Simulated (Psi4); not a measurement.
# C3H3N (Z-propargylimine) at MP3/def2-SVPD

Aim: the vertical ionisation energy of C3H3N (Z-propargylimine) at MP3/def2-SVPD, from 2 runs. Input form: a Python script.

The results are computed with Psi4 1.11.

4 further runs of the same task are left out: 4 set aside as unsound or not needed.

## Step 1: The system as given

The species is C3H3N (7 atoms), meant as a singlet with charge 0. As SMILES, `[H]/N=C\C#C`. The shape is that of a PBE0-D4/def2-TZVP optimisation.

Bond lengths: N2–C3 1.269 Å, C3–C4 1.430 Å, C4–C5 1.202 Å, H1–N2 1.021 Å, C3–H6 1.092 Å, C5–H7 1.065 Å. Angles: N2–C3–C4 126.0°, C3–C4–C5 179.5°, N2–C3–H6 118.1°, C4–C3–H6 115.9°, H1–N2–C3 110.5°, C4–C5–H7 179.6°.

## Step 2: A single-point energy at MP3/def2-SVPD

Contents of c3h3n.xyz:

```xyz
7
C3H3N
H      0.042980    -1.921630     0.276790
N      0.571870    -1.414880     0.988450
C      0.520410    -0.165300     0.774280
C     -0.170650     0.476280    -0.301020
C     -0.748370     1.024920    -1.201350
H      1.046470     0.497080     1.464630
H     -1.262700     1.503530    -2.001770
```

Contents of job.py:

```python
import psi4

psi4.set_memory(1600000000)
psi4.set_num_threads(1)
psi4.core.set_output_file('c3h3n.out', False)

with open('c3h3n.xyz') as f:
    atoms = ''.join(f.readlines()[2:])
m = psi4.geometry('0 1\n' + atoms + 'symmetry c1')

psi4.set_options({
    'basis': 'def2-SVPD',
    'reference': 'rhf',
    'puream': True,
    'e_convergence': 1e-09,
    'd_convergence': 1e-08,
    'scf_type': 'pk',
    'num_frozen_docc': 4,
    'mp_type': 'conv',
})

E = psi4.energy("mp3")
print(f'mp3 energy: {E:.10f} Eh')
```

Launch:

```sh
$ python job.py
```

c3h3n.out:

```text
[...]
  Running in c1 symmetry.
[...]
  Nuclear repulsion =   90.646063276904499
[...]
  Multiplicity = 1
[...]
  Nalpha       = 14
  Nbeta        = 14
[...]
    Number of basis functions: 104
[...]
   @RHF iter   1:  -169.50663154054342   -9.47921e-01   3.46481e-03 ADIIS/DIIS
[...]
   @RHF iter  13:  -169.58364778101563   -4.66116e-11   9.76173e-09 DIIS
[...]
    Orbital Energies [Eh]
    ---------------------
    Doubly Occupied:
       1A    -15.579308     2A    -11.318708     3A    -11.267747
       4A    -11.261656     5A     -1.223308     6A     -1.045852
       7A     -0.887566     8A     -0.759022     9A     -0.711331
      10A     -0.634669    11A     -0.510244    12A     -0.457235
      13A     -0.423201    14A     -0.397475
[...]
  @RHF Final Energy:  -169.58364778101563
   => Energetics <=
    Nuclear Repulsion Energy =             90.6460632769044992
    One-Electron Energy =                -407.5047753965010884
    Two-Electron Energy =                 147.2750643385809610
    Total Energy =                       -169.5836477810156282
[...]
 Multipole Moments:
 ------------------------------------------------------------------------------------
     Multipole            Electronic (a.u.)      Nuclear  (a.u.)        Total (a.u.)
 ------------------------------------------------------------------------------------
 L = 1.  Multiply by 2.5417464519 to convert [e a0] to [Debye]
 Dipole X            :         -0.0745529           -0.3256763           -0.4002292
 Dipole Y            :          0.3087333            0.2743082            0.5830415
 Dipole Z            :         -0.1428565           -0.5034779           -0.6463343
 Magnitude           :                                                    0.9580547
[...]
	SCS-MP2 Total Energy (a.u.)        :  -170.13704124247624
	SOS-MP2 Total Energy (a.u.)        :  -170.13141961302873
[...]
	SOS-PI-MP2 Total Energy (a.u.)     :  -170.17355590779897
[...]
	MP2 Total Energy (a.u.)            :  -170.14828450137128
[...]
	SCS-MP3 Total Energy (a.u.)        :  -170.14123551269907
[...]
	MP3 Total Energy (a.u.)            :  -170.16506158226261
[...]
```

The script printed:

```text
mp3 energy: -170.1650615823 Eh
```

Wall time 10 s (1 thread of Intel Xeon 6975P-C (Granite Rapids), shared host); peak memory 1.2 GiB.

## Step 3: The doublet cation

Contents of job.py:

```python
import psi4

psi4.set_memory('1600 MB')
psi4.set_num_threads(1)
psi4.core.set_output_file('c3h3n.out', False)

geom = psi4.geometry("""
1 2
H
N 1 1.021264
C 2 1.268845 1 110.48981
C 3 1.430195 2 126.03564 1 0.00103
C 4 1.202231 2 155.26072 1 -0.00019
H 3 1.091819 2 118.11207 1 179.99443
H 5 1.065024 6 162.58373 3 179.99829
symmetry c1
""")

options = {'basis': 'def2-SVPD', 'reference': 'uhf', 'puream': True, 'e_convergence': 1e-09, 'd_convergence': 1e-08, 'scf_type': 'pk', 'num_frozen_docc': 4, 'maxiter': 100, 'mp_type': 'conv'}
psi4.set_options(options)

result = psi4.energy('mp3')
print(f'mp3 energy: {result:.10f} Eh')
```

Launch:

```sh
$ python job.py
```

c3h3n.out:

```text
[...]
  Running in c1 symmetry.
[...]
  Nuclear repulsion =   90.646073792628542
[...]
  Multiplicity = 2
[...]
  Nalpha       = 14
  Nbeta        = 13
[...]
    Number of basis functions: 104
[...]
   @UHF iter   1:  -169.13514254503440   -5.76431e-01   3.06780e-03 DIIS/ADIIS
[...]
   @UHF iter  25:  -169.24502585821759   -8.58336e-12   6.51021e-09 DIIS
[...]
   @S^2 Observed:                1.053724460E+00
[...]
    Orbital Energies [Eh]
    ---------------------
    Alpha Occupied:
       1A    -15.974056     2A    -11.602780     3A    -11.484430
       4A    -11.480688     5A     -1.587326     6A     -1.279357
       7A     -1.154565     8A     -1.060322     9A     -0.983430
      10A     -0.921275    11A     -0.867677    12A     -0.845461
      13A     -0.648493    14A     -0.640379
    Alpha Virtual:
      15A     -0.157688    16A     -0.078876    17A     -0.039383
      18A     -0.035520    19A     -0.013151    20A      0.009390
      21A      0.028653    22A      0.043436    23A      0.070052
      24A      0.081509    25A      0.090481    26A      0.103614
[...]
  @UHF Final Energy:  -169.24502585821759
   => Energetics <=
    Nuclear Repulsion Energy =             90.6460737926285418
    One-Electron Energy =                -399.9833322496053825
    Two-Electron Energy =                 140.0922325987592387
    Total Energy =                       -169.2450258582175877
  UHF NO Occupations:
  HONO-2 :   12  A 1.9784642
  HONO-1 :   13  A 1.8868510
[...]
 Multipole Moments:
 ------------------------------------------------------------------------------------
     Multipole            Electronic (a.u.)      Nuclear  (a.u.)        Total (a.u.)
 ------------------------------------------------------------------------------------
 L = 1.  Multiply by 2.5417464519 to convert [e a0] to [Debye]
 Dipole X            :         -0.0000696            0.0000946            0.0000250
 Dipole Y            :          1.1540744           -0.5364788            0.6175956
 Dipole Z            :          0.3377254           -0.3833943           -0.0456689
 Magnitude           :                                                    0.6192818
[...]
	SCS-MP2 Total Energy (a.u.)        :  -169.72979243074545
	SOS-MP2 Total Energy (a.u.)        :  -169.72441956359361
[...]
	SOS-PI-MP2 Total Energy (a.u.)     :  -169.76129600246870
[...]
	MP2 Total Energy (a.u.)            :  -169.74053816504912
[...]
	SCS-MP3 Total Energy (a.u.)        :  -169.73665944039777
[...]
	MP3 Total Energy (a.u.)            :  -169.76800620365842
[...]
```

Standard output:

```text
mp3 energy: -169.7680062037 Eh
```

It took 21 s on 1 thread of Intel Xeon 6975P-C (Granite Rapids), shared host; peak memory 1.2 GiB.

## Step 4: Outcome

Level: MP3/def2-SVPD, 4 core orbitals frozen.

| quantity | value |
| --- | --- |
| singlet C3H3N: total energy | -170.16506 Eh |
| singlet C3H3N: HOMO energy (Hartree–Fock orbitals) | -10.82 eV |
| singlet C3H3N: LUMO energy (Hartree–Fock orbitals) | 2.28 eV |
| singlet C3H3N: HOMO–LUMO gap (Hartree–Fock orbitals) | 13.10 eV |
| singlet C3H3N: correlation energy (4 core orbitals frozen) | -581.4 mEh |
| doublet cation: total energy | -169.76801 Eh |
| doublet cation: HOMO energy (Hartree–Fock orbitals) (highest over α and β) | -17.25 eV |
| doublet cation: LUMO energy (Hartree–Fock orbitals) (lowest over α and β) | -6.77 eV |
| doublet cation: correlation energy (4 core orbitals frozen) | -523.0 mEh |
| doublet cation: ⟨S²⟩ of the reference determinant | 1.054 |
| vertical ionisation energy (to the doublet cation) | 10.804 eV |

Removing an electron at fixed nuclei costs 10.80 eV (249 kcal/mol). ⟨S²⟩ (doublet cation) is 1.05 where a pure doublet has 0.75: the reference is spin-contaminated.
